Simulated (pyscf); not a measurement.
F–GeH: (SMILES [F][GeH]) [singlet] + H₂O (SMILES O) -> O=GeH–F (SMILES [O]=[GeH][F]) + H₂ (SMILES [H][H]), a concerted two-bond exchange (singlet surface; H–O, H–O broken, Ge–O, H–H formed). Single points on ωB97X-D3(BJ)/def2-SVP structures (PySCF, gas phase). Energies in kcal/mol from the separated reactants.

Small-basis levels: PySCF, no dispersion term, spherical d functions. AM1 to PM7: differences of heats of formation from MOPAC, which are fitted to 298 K values and so differ in kind from electronic energies by zero-point and thermal terms. GFN2-xTB: tblite. Cost: rough CPU time at the saddle relative to B3LYP/6-31G*+LANL2DZ, from one job on a shared machine.

| level | barrier | reaction energy | cost |
|---|---|---|---|
| SVWN5/6-31G*+LANL2DZ | 42.4 | +7.9 | 1 |
| BP86/6-31G*+LANL2DZ | 51.2 | +5.4 | 1 |
| PBE/def2-SVP | (withheld) | +14.0 | 3 |
| GFN2-xTB | 60.5 | +26.8 | – |
| AM1 | 59.5 | +29.8 | – |
| PM3 | 26.8 | -29.8 | – |
| PM7 | 32.6 | -15.7 | – |
| ωB97M-D3(BJ)/def2-TZVP | (withheld) | +22.8 | – |

Task: Some entries are withheld; supply them.

Result: 
- PBE/def2-SVP, barrier: 51.4
- ωB97M-D3(BJ)/def2-TZVP, barrier: 79.6

Against the last row the barrier runs from -52.7 (PM3) to -19.0 kcal/mol (GFN2-xTB). ωB97M-D3(BJ)/def2-TZVP has limits of its own. On the reactant side the descent ends in an adduct with a Ge–O contact, 16.4 kcal/mol under the separated species and 96.0 kcal/mol under the saddle at ωB97X-D3(BJ)/def2-TZVP. What is counted as formed (Ge–O) is already present as a longer contact in the reactant adduct; forming that adduct is a step of its own. The same reactants have a lower exit, to HO–GeH: [singlet] + HF (highest point, the separated products, at +5.5 kcal/mol at ωB97M-D3(BJ)/def2-TZVP, against +79.6 kcal/mol here). O=GeH–F lies 49.4 kcal/mol over its isomer HO–Ge:–F [singlet] (electronic energy, ωB97M-D3(BJ)/def2-TZVP). One saddle was located; it need not be the lowest between these sides. A restricted solution here is unstable towards spin polarisation, so biradical character is likely and single-reference numbers are less safe. In the def2 sets elements up to Kr have no core potential.
